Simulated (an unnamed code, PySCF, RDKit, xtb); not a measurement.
# CH6AlN: a search for the lowest isomer, part 3 of 3

Given the formula CH6AlN and nothing else, which arrangement of the atoms is the most stable in the gas at 298.15 K, and what are its properties?

xtb, the unnamed code and PySCF; isolated molecules. Earlier steps stand in the parts before.

## 17. The anion at the same geometry (PBE0/def2-TZVPD)

Input file input.yaml:

```yaml
crystal:
  periodic: [false, false, false]
  atoms:
    - {symbol: C, position_ang: [0.604099, 1.304282, 0.276429]}
    - {symbol: Al, position_ang: [0.709699, -0.401483, -0.670276]}
    - {symbol: N, position_ang: [-0.744732, -1.112098, -1.404278]}
    - {symbol: H, position_ang: [0.932345, 1.201122, 1.325801]}
    - {symbol: H, position_ang: [1.273300, 2.056509, -0.177321]}
    - {symbol: H, position_ang: [-0.769084, -1.992461, -1.910723]}
    - {symbol: H, position_ang: [-1.677689, -0.710278, -1.386932]}
    - {symbol: H, position_ang: [2.056317, -1.231646, -0.837579]}
    - {symbol: H, position_ang: [-0.411386, 1.733722, 0.290479]}
basis:
  gaussian:
    orbitals: def2-TZVPD
total_charge: -1
magnetization:
  spin_polarized: true
  initial_magnetization: 1
hamiltonian:
  xc: pbe0
scf:
  lower_state_search: off
```

Command:

```bash
$ dft run input.yaml --threads 1 --pin off --max-ram 2610MiB --events-out events.jsonl --progress --plain --runs-dir runs
```

Log (excerpt; [...] marks lines left out):

```text
Warning: RAYON_NUM_THREADS=1 ignored (pool sized by the plan → 1); use --threads N
Functional definition: PBE0
  name "PBE0"
[...]
953 factors; their error is unknown
[...]
mean field -9217.06682991 eV, -338.7209584470 hartree, gradient 4.6e-6 eV, S^2 0.750420; 0 other end points of the search recorded, 0 dependent functions left out
reference -9217.06686499 eV, -338.7209597362 hartree; 17, 16 occupied and 154, 155 virtual orbitals, 953 factors
Total energy: -9217.06686499 eV, -338.7209597362 hartree
Checks for a lower state left out: stability, starts, cluster_reference, orbital_swaps, neighbouring_geometries, increment
```

Wall time 21 s (1 thread of AMD EPYC (Zen 3), shared host).

Parent less the species with the added electron: -0.78 eV. The extra electron isn't bound at this geometry, so the number measures the basis, not the molecule.

## 18. The triplet at the same geometry (PBE0/def2-TZVPD)

input.yaml, as its differences from that of step 17:

```diff
@@ -15,9 +15,6 @@
     orbitals: def2-TZVPD
-total_charge: -1
 magnetization:
   spin_polarized: true
-  initial_magnetization: 1
+  initial_magnetization: 2
 hamiltonian:
   xc: pbe0
-scf:
-  lower_state_search: off
```

Command:

```bash
$ dft run input.yaml --threads 1 --pin off --max-ram 2610MiB --events-out events.jsonl --progress --plain --runs-dir runs
```

Log (excerpt; [...] marks lines left out):

```text
Warning: RAYON_NUM_THREADS=1 ignored (pool sized by the plan → 1); use --threads N
[... 2 set-up lines as earlier in the session ...]
[...]
953 factors; their error is unknown
[...]
mean field -9212.40065384 eV, -338.5494796391 hartree, gradient 2.1e-5 eV, S^2 2.007649; 14 other end points of the search recorded, 0 dependent functions left out
reference -9212.40069234 eV, -338.5494810539 hartree; 17, 15 occupied and 154, 156 virtual orbitals, 953 factors
Total energy: -9212.40069234 eV, -338.5494810539 hartree
```

It took 1.9 min on 1 thread of AMD EPYC (Zen 3), shared host.

It lies 5.44 eV above the singlet.

## 19. Stability of the closed-shell solution (PBE0/def2-SVP)

Input file job.py:

```python
# [CH3][AlH][NH2]
from pyscf import gto, dft

mol = gto.M(
    atom='''
C    0.604099   1.304282   0.276429
Al   0.709699  -0.401483  -0.670276
N   -0.744732  -1.112098  -1.404278
H    0.932345   1.201122   1.325801
H    1.273300   2.056509  -0.177321
H   -0.769084  -1.992461  -1.910723
H   -1.677689  -0.710278  -1.386932
H    2.056317  -1.231646  -0.837579
H   -0.411386   1.733722   0.290479
''',
    max_memory=1860,
    spin=0,
    verbose=3,
    basis='def2-svp',
)

ks = dft.RKS(mol, xc='pbe0')
ks = ks.density_fit(auxbasis='def2-universal-jkfit')
ks.max_cycle = 100
ks.grids.level = 3
ks.kernel()
if not ks.converged:
    ks = ks.newton().run(ks.mo_coeff, ks.mo_occ)

e_tot = ks.e_tot
print('E(%s) = %.9f' % ('PBE0', e_tot))
mo_i, mo_e, stable_i, stable_e = ks.stability(internal=True, external=True, return_status=True)
print('stable: internal', stable_i, 'external', stable_e)
```

Command:

```bash
$ OMP_NUM_THREADS=1 python job.py
```

Log:

```text
converged SCF energy = -338.551247792437
E(PBE0) = -338.551247792
<class 'pyscf.df.df_jk.DFRKS'> wavefunction is stable in the internal stability analysis
<class 'pyscf.df.df_jk.DFRKS'> wavefunction is stable in the real -> complex stability analysis
<class 'pyscf.df.df_jk.DFRKS'> wavefunction is stable in the RHF/RKS -> UHF/UKS stability analysis
stable: internal True external True
```

## 20. Summary of results

This closing draws on all 3 parts.

| quantity | value |
| --- | --- |
| lowest structure found | [CH3][AlH][NH2], singlet, Cs |
| next finalist | C[NH][AlH2], singlet, 19.9 kcal/mol higher in G |
| share at equilibrium, among the finalists | 100.0 % |
| funnel | 12 starts, 10 minima at GFN2-xTB, 11 screening runs, 3 relaxed, 2 ranked |
| harmonic wavenumbers, lowest and highest (r2SCAN-D4/def2-SVP) | 77 and 3670 cm⁻¹ |
| rotational constants, same geometry | 0.7718, 0.1842, 0.1529 cm⁻¹ |
| dipole moment (PBE0/def2-TZVPD) | 0.98 D |
| HOMO energy (PBE0/def2-TZVPD) | -7.39 eV |
| LUMO energy (PBE0/def2-TZVPD) | -0.22 eV |
| HOMO–LUMO gap (PBE0/def2-TZVPD) | 7.17 eV |
| lowest excitation (TD-CAM-B3LYP/def2-SVPD) | 6.35 eV (f = 0.052) |
| strongest of the states computed, same level | 7.95 eV (f = 0.153) |
| lowest triplet excitation, same level, Tamm-Dancoff | 5.55 eV |
| vertical ionisation energy | 9.67 eV |
| vertical electron affinity | -0.78 eV (unbound: the value depends on the basis) |
| vertical triplet less singlet | +5.44 eV |

What this shows: `[CH3][AlH][NH2]` comes out lowest. Among the finalists first place is clear (19.9 kcal/mol); structures outside the list aren't covered. HF/STO-3G, r2SCAN-D4/def2-SVP, r2SCAN-D4/def2-SVP, relaxed, HF/def2-TZVP and MP2/def2-TZVP already put its bonding pattern lowest among the structures in one piece; GFN2-xTB favours the singlet C[NH][AlH2]. The search is not exhaustive (a finite list of starts, one conformer a finalist), so a lower isomer can't be ruled out. Patterns outside the rules of the enumeration were met only by chance. The lowest isomer need not be the one that is made and kept in a bottle, which depends on barriers.
